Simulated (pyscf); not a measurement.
# Routes from H₃C–CH₃ + Br•

Candidate steps break at most two bonds and form at most two. Each was searched with GFN2-xTB (tblite) first. Optimised with ωB97X-D3(BJ)/def2-SVP in PySCF. Energies: ωB97M-D3(BJ)/def2-TZVP, kcal/mol, from the separated reactants, doublet surface.

```csv
products,type,ΔE‡,ΔE,ΔG‡ 298 K,ΔG‡ 900 K,ν‡ (cm⁻¹)
H₃C–Br + CH₃•,substitution at C,42.0,+23.2,45.8,57.9,903i
H₃C–CH₂–Br + H•,substitution at C,51.3,+34.0,53.1,65.9,1416i
```

Candidates for which no direct saddle was found, with how the search ended (this doesn't prove that none exists):
- •H₂C–CH₃ + HBr: saddle search did not converge. This hydrogen abstraction is the known main reaction of bromine atoms with alkanes, and far easier than both substitutions in the table.

Plain bond fissions and candidates not yet searched are not listed, and one of them may be faster. Each barrier is that of the saddle found; lower ones may exist. Left out: orbital degeneracy and the spin-orbit lowering of Br, which is large for Br, Se, Te and I. Elements up to Kr have no core potential and no relativistic terms here.
